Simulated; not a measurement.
Molecular dynamics of CH6Si

Input file:

```yaml
crystal:
  periodic: [false, false, false]
  atoms:
    - { symbol: Si, position_ang: [0.263312, 0.014503, -0.491926] }
    - { symbol: C, position_ang: [1.006953, -0.000627, 1.709169] }
    - { symbol: H, position_ang: [0.050979, -0.279863, 2.163839] }
    - { symbol: H, position_ang: [1.783249, -0.733149, 1.965774] }
    - { symbol: H, position_ang: [1.308342, 1.016668, 1.985237] }
    - { symbol: H, position_ang: [1.589441, -0.008233, 0.245589] }
    - { symbol: H, position_ang: [-0.558178, 1.20445, -0.111104] }
    - { symbol: H, position_ang: [-0.541497, -1.213749, -0.204478] }
basis:
  gaussian: { orbitals: def2-SVP }
hamiltonian:
  xc: b3lyp
  dispersion: d4
md:
  timestep: 0.5
  n_steps: 200
  ensemble: nve
  temperature: 100.0
  initial_velocities: maxwell_boltzmann
  seed: 3267
```

Run as:

```bash
$ dft run input.yaml --threads 1 --pin off --max-ram 2048MiB --backend cpu --events-out ev --progress --plain --runs-dir out
```

It starts at the highest image of a converged band. Of that band: Neighbouring images differ by up to 1.5 eV, so the band resolves the path poorly. A vibrational analysis at the climbing image gives one clearly imaginary mode, 1189i cm⁻¹: a first-order saddle point.

Output, in part (step lines, the closing report, with atoms numbered from 0):

```
md step     0: t =     0.00 fs  T =   100.0 K  F+E_penalty+E_count = -9007.01714424 eV  E_kin = 0.077556 eV  conserved = -9006.93958824 eV  (22 SCF iters)
md step     1: t =     0.50 fs  T =    99.2 K  F+E_penalty+E_count = -9007.01654171 eV  E_kin = 0.076965 eV  conserved = -9006.93957693 eV  (20 SCF iters)
md step     2: t =     1.00 fs  T =    96.4 K  F+E_penalty+E_count = -9007.01431499 eV  E_kin = 0.074768 eV  conserved = -9006.93954650 eV  (20 SCF iters)
md step     3: t =     1.50 fs  T =    92.1 K  F+E_penalty+E_count = -9007.01093651 eV  E_kin = 0.071431 eV  conserved = -9006.93950552 eV  (20 SCF iters)
md step     4: t =     2.00 fs  T =    87.1 K  F+E_penalty+E_count = -9007.00704408 eV  E_kin = 0.067578 eV  conserved = -9006.93946559 eV  (21 SCF iters)
md step     5: t =     2.50 fs  T =    82.3 K  F+E_penalty+E_count = -9007.00326052 eV  E_kin = 0.063823 eV  conserved = -9006.93943722 eV  (21 SCF iters)
md step     6: t =     3.00 fs  T =    78.1 K  F+E_penalty+E_count = -9007.00003100 eV  E_kin = 0.060605 eV  conserved = -9006.93942630 eV  (21 SCF iters)
md step     7: t =     3.50 fs  T =    74.9 K  F+E_penalty+E_count = -9006.99753555 eV  E_kin = 0.058105 eV  conserved = -9006.93943075 eV  (21 SCF iters)
[... lines left out ...]
Total energy: -9007.56855594 eV, -331.0220388817 hartree
Atom 0 at    -0.113581     0.006692    -1.209412 Å, force    -0.262707     0.174292     0.101119 eV/Å
Atom 1 at     1.773302     0.051035     3.042835 Å, force     2.761135    -0.802821     1.025232 eV/Å
Atom 2 at     2.037536     0.221933     2.019019 Å, force     0.628189     0.376494    -1.029612 eV/Å
Atom 3 at     1.166351    -0.832370     2.988727 Å, force    -0.875927    -0.595430     0.538578 eV/Å
Atom 4 at     1.306530     0.947582     3.407670 Å, force    -0.574695     0.411690     0.582662 eV/Å
Atom 5 at     2.761176    -0.206462     3.651689 Å, force    -1.952904     0.608823    -1.144343 eV/Å
Atom 6 at    -1.413910     0.781572    -0.855927 Å, force     0.261556    -0.097005    -0.068783 eV/Å
Atom 7 at    -0.855883    -1.324092    -1.067183 Å, force     0.015353    -0.076044    -0.004852 eV/Å
Dipole moment:    -0.035314    -0.017817    -0.008688 e Å
```

The steps, from the saved trajectory:

```
time (fs)  T (K)  potential energy less start (eV)  conserved less start (meV/atom)
        0    100                             0.000                             0.00
        3     78                             0.017                             0.02
        6     68                             0.025                             0.02
        9    122                            -0.017                             0.05
       12    382                            -0.219                             0.03
       15    536                            -0.340                            -0.29
       18    680                            -0.453                            -0.32
       21    710                            -0.473                             0.00
       24    684                            -0.452                             0.06
       27   1103                            -0.780                            -0.26
       30    850                            -0.579                             0.32
       33   1069                            -0.753                            -0.23
       36    852                            -0.582                             0.12
       39   1169                            -0.833                            -0.49
       42    988                            -0.690                            -0.13
       45    966                            -0.671                             0.00
       48    962                            -0.668                             0.00
       51    994                            -0.694                            -0.13
       54   1077                            -0.761                            -0.39
       57    839                            -0.572                             0.07
       60   1028                            -0.722                            -0.27
       63    786                            -0.530                             0.23
       66    966                            -0.673                            -0.13
       69    844                            -0.577                             0.03
       72    984                            -0.688                            -0.32
       75    915                            -0.634                            -0.25
       78    850                            -0.582                            -0.01
       81    928                            -0.643                            -0.09
       84    831                            -0.567                             0.05
       87    885                            -0.610                            -0.17
       90    849                            -0.582                            -0.09
       93    918                            -0.636                            -0.18
       96    892                            -0.616                            -0.14
       99    791                            -0.535                             0.06
```

The run went to its last step. The conserved energy stayed within 0.49 meV per atom of its start (net change -0.052 meV per atom), so the integration is sound. The kinetic energy rose, since the run started high on the potential surface and went downhill. It ends in pieces (CH4 + H2Si), so much of that is their flight and rotation, not heat. A run of 0.1 ps of so small a system gives no equilibrium averages. The orbitals stay closed-shell, which can raise the energy where a bond breaks towards radicals; this wasn't checked here.

Between its relaxed ends the band would form C2–H6 and break Si1–C2, Si1–H6. These pairs go: C2–H6 1.58 → 1.19 Å, Si1–C2 2.32 → 4.65 Å, Si1–H6 1.52 → 5.65 Å. In the last frame they stand as after the step (other bonds may differ from the relaxed reactants and products). It ends as CH4 + H2Si. Pairs count as bonded within 1.25 times the sum of covalent radii (0.12 Å more for H–H).

Last frame:

```xyz
8
Properties=species:S:1:pos:R:3
Si -0.114 0.007 -1.209
C 1.773 0.051 3.043
H 2.038 0.222 2.019
H 1.166 -0.832 2.989
H 1.306 0.948 3.408
H 2.761 -0.206 3.652
H -1.414 0.782 -0.856
H -0.856 -1.324 -1.067
```

Run time: 2.5 min on 1 thread of Intel(R) Xeon(R) 6975P-C (Granite Rapids) (shared host), peak memory 0.12 GiB.
